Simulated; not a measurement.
# Al₂H₅S+: two torsions

A grid of calculations on Al2H5S, SMILES [AlH2][AlH][SH2+], charge +1, to see where the energy is lowest and how it rises around there.

The runs use an electronic-structure code; RKS PBE-D4/def2-TZVP.

## (1) Starting geometry

8 atoms, charge 1, spin multiplicity 1.

Atoms are counted from 1 here; the program's logs count them from 0.

Bond lengths: Al1–Al2 2.652 Å, Al1–H4 1.591 Å, Al1–H5 1.586 Å, Al2–S3 2.518 Å, Al2–H6 1.593 Å, S3–H7 1.367 Å, S3–H8 1.368 Å. Angles: Al2–Al1–H4 113.2°, Al2–Al1–H5 116.2°, H4–Al1–H5 130.6°, Al1–Al2–S3 110.9°, Al1–Al2–H6 152.4°, S3–Al2–H6 96.7°, Al2–S3–H7 102.1°, Al2–S3–H8 100.7°, H7–S3–H8 94.7°.

Geometry (Å):

```xyz
8
charge 1, multiplicity 1
Al   -1.0381    1.1994   -1.5438
Al   -0.0380    0.6641    0.8528
S     0.4985   -1.7859    1.0753
H    -0.6149    0.1393   -2.6518
H    -1.9453    2.4960   -1.6504
H     0.3890    1.0815    2.3297
H     1.0513   -2.0702   -0.1427
H     1.6976   -1.7242    1.7308
```

This geometry comes from a loose relaxation at PBE in a small basis, which is not shown.

## (2) Relaxing the molecule

File input.yaml:

```yaml
crystal:
  periodic: [false, false, false]
  atoms:
    - { symbol: Al, position_ang: [-1.038127, 1.199369, -1.543815] }
    - { symbol: Al, position_ang: [-0.038006, 0.664068, 0.852787] }
    - { symbol: S, position_ang: [0.498533, -1.785882, 1.075346] }
    - { symbol: H, position_ang: [-0.614918, 0.139313, -2.65179] }
    - { symbol: H, position_ang: [-1.945344, 2.495969, -1.650444] }
    - { symbol: H, position_ang: [0.388962, 1.081511, 2.329744] }
    - { symbol: H, position_ang: [1.051306, -2.070202, -0.142668] }
    - { symbol: H, position_ang: [1.697594, -1.724156, 1.730829] }
total_charge: 1
basis:
  gaussian: { orbitals: def2-TZVP }
hamiltonian:
  xc: pbe
  dispersion: d4
output:
  forces: true
relax:
  f_tol: 0.003
  max_steps: 120
```

Command:

```console
dft run input.yaml --threads 1 --pin off --max-ram 2560MiB --backend cpu --events-out ev --progress --plain --runs-dir out
```

Standard output (excerpt; [...] marks lines left out):

```text
Warning: RAYON_NUM_THREADS=1 ignored (pool sized by the plan → 1); use --threads N
[...]
Functional definition: PBE
[...]
999 factors; their error is unknown
[...]
mean field -24091.53573638 eV, -885.3476084824 hartree, gradient 5.8e-5 eV, S^2 0.000000; 0 other end points of the search recorded, 0 dependent functions left out
[...]
reference -24091.53578812 eV, -885.3476103839 hartree; 23, 23 occupied and 118, 118 virtual orbitals, 999 factors
relax step   1: F+E_penalty+E_count = -24091.65873702 eV  Δ(F+E_penalty+E_count) = +0.000e0 eV  max|allowed force component| = 2.036e-1 eV/Å  Δτ_max = 0.0000 Å  (25 SCF iters, accepted)
[...]
relax step  10: F+E_penalty+E_count = -24091.66457948 eV  Δ(F+E_penalty+E_count) = -2.191e-4 eV  max|allowed force component| = 5.123e-3 eV/Å  Δτ_max = 0.0259 Å  (27 SCF iters, accepted)
[...]
relax step  19: F+E_penalty+E_count = -24091.66637425 eV  Δ(F+E_penalty+E_count) = -2.111e-4 eV  max|allowed force component| = 3.968e-2 eV/Å  Δτ_max = 0.0982 Å  (26 SCF iters, accepted)
[...]
relax step  28: F+E_penalty+E_count = -24091.66722573 eV  Δ(F+E_penalty+E_count) = -2.847e-5 eV  max|allowed force component| = 1.499e-2 eV/Å  Δτ_max = 0.0149 Å  (27 SCF iters, accepted)
[...]
relax step  37: F+E_penalty+E_count = -24091.66732678 eV  Δ(F+E_penalty+E_count) = -9.459e-7 eV  max|allowed force component| = 3.555e-3 eV/Å  Δτ_max = 0.0024 Å  (20 SCF iters, accepted)
[...]
relax step  38: F+E_penalty+E_count = -24091.66732720 eV  Δ(F+E_penalty+E_count) = -4.213e-7 eV  max|allowed force component| = 2.545e-3 eV/Å  Δτ_max = 0.0004 Å  (16 SCF iters, accepted)
999 factors; their error is unknown
mean field -24091.54595890 eV, -885.3479841533 hartree, gradient 2.5e-5 eV, S^2 0.000000; 1 other end points of the search recorded, 0 dependent functions left out
[...]
reference -24091.54601080 eV, -885.3479860604 hartree; 23, 23 occupied and 118, 118 virtual orbitals, 999 factors
Total energy: -24091.66737910 eV, -885.3524462632 hartree
Atom 0 at    -0.989836     1.238706    -1.586328 Å, force    -0.002136     0.000845     0.000603 eV/Å
Atom 1 at     0.139107     0.660793     0.730268 Å, force     0.000068     0.000335     0.000194 eV/Å
Atom 2 at     0.333439    -1.765328     1.269127 Å, force    -0.000309    -0.001293    -0.002545 eV/Å
Atom 3 at    -0.113482     0.877991    -2.855952 Å, force     0.000282    -0.000091    -0.000340 eV/Å
Atom 4 at    -2.438702     1.868315    -1.488638 Å, force     0.001870    -0.000909    -0.000241 eV/Å
Atom 5 at     0.768305     1.165624     2.099188 Å, force     0.000074     0.000293     0.000086 eV/Å
Atom 6 at     0.700492    -2.293143     0.072031 Å, force    -0.000577     0.000805     0.002240 eV/Å
Atom 7 at     1.600675    -1.752968     1.760293 Å, force     0.000728     0.000015     0.000004 eV/Å
Dipole moment:     0.304543    -0.225743     0.054460 e Å
```

It took 88 s on 1 thread of Intel Xeon Platinum 8488C (Sapphire Rapids), shared host; peak memory 0.19 GiB.

Step by step: (not every step is listed)

```
step  energy from step 1 (eV)  largest force component (eV/Å)
   1                   0.0000                          0.2036
   2                  -0.0038                          0.1264
   3                  -0.0049                          0.0645
   4                  -0.0051                          0.0188
   5                  -0.0052                          0.0070
   6                  -0.0051                          0.0391
   7                  -0.0053                          0.0066
   8                  -0.0055                          0.0540
   9                  -0.0056                          0.0121
  11                  -0.0062                          0.0351
  13                  -0.0064                          0.0252
  15                  -0.0067                          0.0351
  17                  -0.0071                          0.0437
  19                  -0.0076                          0.0397
  21                  -0.0079                          0.0423
  23                  -0.0082                          0.0283
  25                  -0.0084                          0.0253
  27                  -0.0085                          0.0176
  29                  -0.0085                          0.0126
  31                  -0.0086                          0.0107
  33                  -0.0086                          0.0160
  34                  -0.0086                          0.0058
  35                  -0.0086                          0.0095
  36                  -0.0086                          0.0040
  37                  -0.0086                          0.0036
  38                  -0.0086                          0.0025
```

Bonds that changed most:

| bond | before (Å) | after (Å) | change (Å) |
| --- | --- | --- | --- |
| Al2–S3 | 2.518 | 2.493 | -0.025 |
| Al1–Al2 | 2.652 | 2.641 | -0.010 |
| S3–H8 | 1.368 | 1.359 | -0.009 |
| S3–H7 | 1.367 | 1.359 | -0.009 |
| Al1–H4 | 1.591 | 1.584 | -0.006 |
| Al2–H6 | 1.593 | 1.589 | -0.004 |
| Al1–H5 | 1.586 | 1.583 | -0.003 |

## (3) Plan of the scan

First coordinate, dihedral Al1–Al2–S3–H7: 12 values from −180 to 150 °, periodic. Second coordinate, dihedral H4–Al1–Al2–S3: 12 values from −180 to 150 °, periodic.

Nothing else is relaxed (all other coordinates rigid). Energies count from the relaxed molecule at the same level. Points are written as (first, second).

Of the runs on the grid, 3 are shown in the steps below; the others differ only in the two coordinates.

## (4) Grid point (30°, −60°)

File input.yaml:

```yaml
crystal:
  periodic: [false, false, false]
  atoms:
    - { symbol: Al, position_ang: [-0.989836, 1.238706, -1.586328] }
    - { symbol: Al, position_ang: [0.139107, 0.660793, 0.730268] }
    - { symbol: S, position_ang: [0.704305, -1.739593, 1.094813] }
    - { symbol: H, position_ang: [-0.113482, 0.877991, -2.855952] }
    - { symbol: H, position_ang: [-2.438702, 1.868315, -1.488638] }
    - { symbol: H, position_ang: [0.632207, 1.146128, 2.160649] }
    - { symbol: H, position_ang: [0.948302, -2.168852, -0.171109] }
    - { symbol: H, position_ang: [2.02008, -1.584115, 1.397879] }
total_charge: 1
basis:
  gaussian: { orbitals: def2-TZVP }
hamiltonian:
  xc: pbe
  dispersion: d4
output:
  forces: true
```

Command:

```console
dft run input.yaml --threads 1 --pin off --max-ram 2560MiB --backend cpu --events-out ev --progress --plain --runs-dir out
```

Standard output (excerpt; [...] marks lines left out):

```text
Warning: RAYON_NUM_THREADS=1 ignored (pool sized by the plan → 1); use --threads N
[...]
[... 1 set-up line as earlier in the session ...]
[...]
999 factors; their error is unknown
[...]
mean field -24091.54103058 eV, -885.3478030408 hartree, gradient 5.8e-5 eV, S^2 0.000000; 0 other end points of the search recorded, 0 dependent functions left out
[...]
reference -24091.54108206 eV, -885.3478049328 hartree; 23, 23 occupied and 118, 118 virtual orbitals, 999 factors
Total energy: -24091.66268763 eV, -885.3522738549 hartree
Atom 0 at    -0.989836     1.238706    -1.586328 Å, force    -0.018776     0.011566    -0.001205 eV/Å
Atom 1 at     0.139107     0.660793     0.730268 Å, force    -0.014324     0.000381     0.015048 eV/Å
Atom 2 at     0.704305    -1.739593     1.094813 Å, force    -0.034916    -0.005226    -0.014393 eV/Å
Atom 3 at    -0.113482     0.877991    -2.855952 Å, force     0.005137    -0.002728    -0.002218 eV/Å
Atom 4 at    -2.438702     1.868315    -1.488638 Å, force     0.004256    -0.003768    -0.003739 eV/Å
Atom 5 at     0.632207     1.146128     2.160649 Å, force     0.027469    -0.008165    -0.009079 eV/Å
Atom 6 at     0.948302    -2.168852    -0.171109 Å, force     0.026604    -0.001637     0.006542 eV/Å
Atom 7 at     2.020080    -1.584115     1.397879 Å, force     0.004550     0.009577     0.009044 eV/Å
Dipole moment:     0.315205    -0.187599     0.012486 e Å
```

Run time: 2.3 s. Hardware: 1 thread of Intel Xeon Platinum 8488C (Sapphire Rapids), shared host; peak memory 0.18 GiB.

Energy on the map's scale: 38 cm⁻¹.

## (5) Grid point (−90°, −120°)

File input.yaml:

```yaml
crystal:
  periodic: [false, false, false]
  atoms:
    - { symbol: Al, position_ang: [-0.989836, 1.238706, -1.586328] }
    - { symbol: Al, position_ang: [0.139107, 0.660793, 0.730268] }
    - { symbol: S, position_ang: [-1.100389, -0.952679, 2.1706] }
    - { symbol: H, position_ang: [-0.113482, 0.877991, -2.855952] }
    - { symbol: H, position_ang: [-2.438702, 1.868315, -1.488638] }
    - { symbol: H, position_ang: [1.315908, 0.909685, 1.768477] }
    - { symbol: H, position_ang: [-1.892974, -0.127527, 2.903599] }
    - { symbol: H, position_ang: [-2.086288, -1.276821, 1.292978] }
total_charge: 1
basis:
  gaussian: { orbitals: def2-TZVP }
hamiltonian:
  xc: pbe
  dispersion: d4
output:
  forces: true
```

Command:

```console
dft run input.yaml --threads 1 --pin off --max-ram 2560MiB --backend cpu --events-out ev --progress --plain --runs-dir out
```

Standard output (excerpt; [...] marks lines left out):

```text
Warning: RAYON_NUM_THREADS=1 ignored (pool sized by the plan → 1); use --threads N
[...]
[... 1 set-up line as earlier in the session ...]
[...]
999 factors; their error is unknown
[...]
mean field -24091.47194882 eV, -885.3452643330 hartree, gradient 6.6e-5 eV, S^2 0.000000; 0 other end points of the search recorded, 0 dependent functions left out
[...]
reference -24091.47200054 eV, -885.3452662337 hartree; 23, 23 occupied and 118, 118 virtual orbitals, 999 factors
Total energy: -24091.59404522 eV, -885.3497512928 hartree
Atom 0 at    -0.989836     1.238706    -1.586328 Å, force     0.103921    -0.034342    -0.065326 eV/Å
Atom 1 at     0.139107     0.660793     0.730268 Å, force     0.045591     0.143382     0.057544 eV/Å
Atom 2 at    -1.100389    -0.952679     2.170600 Å, force     0.014387    -0.277628    -0.082297 eV/Å
Atom 3 at    -0.113482     0.877991    -2.855952 Å, force    -0.032802     0.010341     0.003118 eV/Å
Atom 4 at    -2.438702     1.868315    -1.488638 Å, force    -0.027080     0.008559     0.020647 eV/Å
Atom 5 at     1.315908     0.909685     1.768477 Å, force    -0.014017     0.038740    -0.017262 eV/Å
Atom 6 at    -1.892974    -0.127527     2.903599 Å, force     0.008154     0.105467    -0.050713 eV/Å
Atom 7 at    -2.086288    -1.276821     1.292978 Å, force    -0.098153     0.005482     0.134288 eV/Å
Dipole moment:    -0.241760    -0.045642     0.194827 e Å
```

Wall time 2.4 s (1 thread of Intel Xeon Platinum 8488C (Sapphire Rapids), shared host); peak memory 0.18 GiB.

On the map this point reads 591 cm⁻¹.

## (6) Point (30°, 120°)

File input.yaml:

```yaml
crystal:
  periodic: [false, false, false]
  atoms:
    - { symbol: Al, position_ang: [-0.989836, 1.238706, -1.586328] }
    - { symbol: Al, position_ang: [0.139107, 0.660793, 0.730268] }
    - { symbol: S, position_ang: [0.502879, 2.585635, 2.271973] }
    - { symbol: H, position_ang: [-0.113482, 0.877991, -2.855952] }
    - { symbol: H, position_ang: [-2.438702, 1.868315, -1.488638] }
    - { symbol: H, position_ang: [0.808052, -0.419399, 1.684408] }
    - { symbol: H, position_ang: [-0.520958, 3.414098, 1.937661] }
    - { symbol: H, position_ang: [-0.13387, 2.08256, 3.362272] }
total_charge: 1
basis:
  gaussian: { orbitals: def2-TZVP }
hamiltonian:
  xc: pbe
  dispersion: d4
output:
  forces: true
```

Command:

```console
dft run input.yaml --threads 1 --pin off --max-ram 2560MiB --backend cpu --events-out ev --progress --plain --runs-dir out
```

Standard output (excerpt; [...] marks lines left out):

```text
Warning: RAYON_NUM_THREADS=1 ignored (pool sized by the plan → 1); use --threads N
[...]
[... 1 set-up line as earlier in the session ...]
[...]
999 factors; their error is unknown
[...]
mean field -24091.54040967 eV, -885.3477802226 hartree, gradient 5.8e-5 eV, S^2 0.000000; 0 other end points of the search recorded, 0 dependent functions left out
[...]
reference -24091.54046119 eV, -885.3477821161 hartree; 23, 23 occupied and 118, 118 virtual orbitals, 999 factors
Total energy: -24091.66204017 eV, -885.3522500613 hartree
Atom 0 at    -0.989836     1.238706    -1.586328 Å, force     0.025631    -0.066581    -0.043456 eV/Å
Atom 1 at     0.139107     0.660793     0.730268 Å, force     0.015671     0.012160     0.000210 eV/Å
Atom 2 at     0.502879     2.585635     2.271973 Å, force     0.013467     0.017515    -0.028133 eV/Å
Atom 3 at    -0.113482     0.877991    -2.855952 Å, force    -0.010768     0.026199     0.014597 eV/Å
Atom 4 at    -2.438702     1.868315    -1.488638 Å, force    -0.012970     0.025647     0.010818 eV/Å
Atom 5 at     0.808052    -0.419399     1.684408 Å, force    -0.022432     0.004436     0.016376 eV/Å
Atom 6 at    -0.520958     3.414098     1.937661 Å, force    -0.011189    -0.007172     0.024399 eV/Å
Atom 7 at    -0.133870     2.082560     3.362272 Å, force     0.002590    -0.012204     0.005191 eV/Å
Dipole moment:    -0.153237     0.115543     0.316491 e Å
```

Run time: 2.3 s. Hardware: 1 thread of Intel Xeon Platinum 8488C (Sapphire Rapids), shared host; peak memory 0.18 GiB.

Energy on the map's scale: 43 cm⁻¹.

## (7) The map

144 points were computed. Energies in cm⁻¹, from the relaxed molecule at the same level:

| dihedral H4–Al1–Al2–S3 (°) ↓, dihedral Al1–Al2–S3–H7 (°) → | −180 | −150 | −120 | −90 | −60 | −30 | 0 | 30 | 60 | 90 | 120 | 150 |
| --- | --- | --- | --- | --- | --- | --- | --- | --- | --- | --- | --- | --- |
| 150 | 640 | 274 | 233 | 573 | 957 | 926 | 454 | 63 | 166 | 610 | 956 | 958 |
| 120 | 549 | 220 | 224 | 574 | 916 | 881 | 443 | 43 | 111 | 524 | 845 | 845 |
| 90 | 471 | 151 | 189 | 582 | 912 | 846 | 426 | 50 | 108 | 499 | 795 | 773 |
| 60 | 479 | 134 | 163 | 591 | 944 | 848 | 420 | 78 | 160 | 560 | 850 | 807 |
| 30 | 566 | 184 | 167 | 591 | 986 | 888 | 428 | 99 | 218 | 649 | 962 | 917 |
| 0 | 649 | 255 | 199 | 576 | 991 | 927 | 443 | 91 | 221 | 675 | 1019 | 998 |
| −30 | 641 | 273 | 227 | 564 | 949 | 919 | 447 | 60 | 166 | 611 | 957 | 960 |
| −60 | 551 | 220 | 220 | 567 | 908 | 873 | 434 | 38 | 110 | 524 | 846 | 847 |
| −90 | 473 | 152 | 189 | 578 | 906 | 838 | 418 | 45 | 106 | 500 | 796 | 774 |
| −120 | 480 | 136 | 165 | 591 | 942 | 844 | 414 | 73 | 159 | 560 | 851 | 807 |
| −150 | 567 | 187 | 172 | 595 | 988 | 888 | 426 | 96 | 216 | 649 | 962 | 918 |
| −180 | 649 | 257 | 206 | 583 | 996 | 931 | 445 | 90 | 219 | 674 | 1018 | 996 |

The largest force on an atom (eV/Å) at each point:

```csv
"dihedral H4–Al1–Al2–S3 (°) ↓, dihedral Al1–Al2–S3–H7 (°) →",−180,−150,−120,−90,−60,−30,0,30,60,90,120,150
150,0.35,0.25,0.22,0.26,0.37,0.37,0.19,0.09,0.10,0.35,0.60,0.60
120,0.35,0.20,0.21,0.26,0.36,0.36,0.20,0.08,0.09,0.35,0.59,0.59
90,0.34,0.16,0.21,0.28,0.37,0.35,0.18,0.09,0.09,0.34,0.58,0.58
60,0.35,0.18,0.20,0.29,0.38,0.34,0.17,0.08,0.08,0.34,0.58,0.59
30,0.36,0.23,0.20,0.28,0.39,0.35,0.16,0.08,0.12,0.34,0.59,0.60
0,0.36,0.27,0.24,0.26,0.38,0.36,0.17,0.09,0.14,0.35,0.60,0.61
−30,0.35,0.25,0.23,0.25,0.36,0.36,0.19,0.07,0.11,0.35,0.60,0.60
−60,0.35,0.21,0.21,0.26,0.36,0.35,0.20,0.04,0.09,0.35,0.59,0.59
−90,0.35,0.18,0.21,0.28,0.37,0.34,0.18,0.04,0.08,0.34,0.58,0.58
−120,0.35,0.19,0.21,0.29,0.38,0.34,0.16,0.04,0.07,0.34,0.58,0.59
−150,0.36,0.24,0.21,0.29,0.39,0.35,0.16,0.07,0.10,0.34,0.59,0.60
−180,0.36,0.27,0.24,0.27,0.38,0.36,0.17,0.10,0.13,0.35,0.60,0.60
```

Energy (cm⁻¹) at eleven even steps along the easiest path on the interpolated surface, from its minimum near (30°, −60°): 3, 9, 32, 54, 78, 88, 84, 63, 41, 17, 7.

## (8) What came out

```
                       quantity                                                                value
                   lowest point                                                 (30°, −60°), 38 cm⁻¹
         highest computed point                                (120°, 0°), 981 cm⁻¹ above the lowest
largest force on an atom (eV/Å)  0.04 at (30°, −90°) to 0.61 at (150°, 0°); 0.04 at the lowest point
        time for the whole task                                     7.8 min on 1 thread, shared host
```

The lowest computed point is at (30°, −60°), 38 cm⁻¹ from the relaxed molecule at the same level; the map holds 2 wells of about this depth. The highest computed point, (120°, 0°), lies 981 cm⁻¹ above the lowest. On the interpolated surface the easiest way out of the lowest well to the well at (30°, 120°) passes a barrier of about 85 cm⁻¹. Round the minimum the two coordinates are nearly uncoupled.
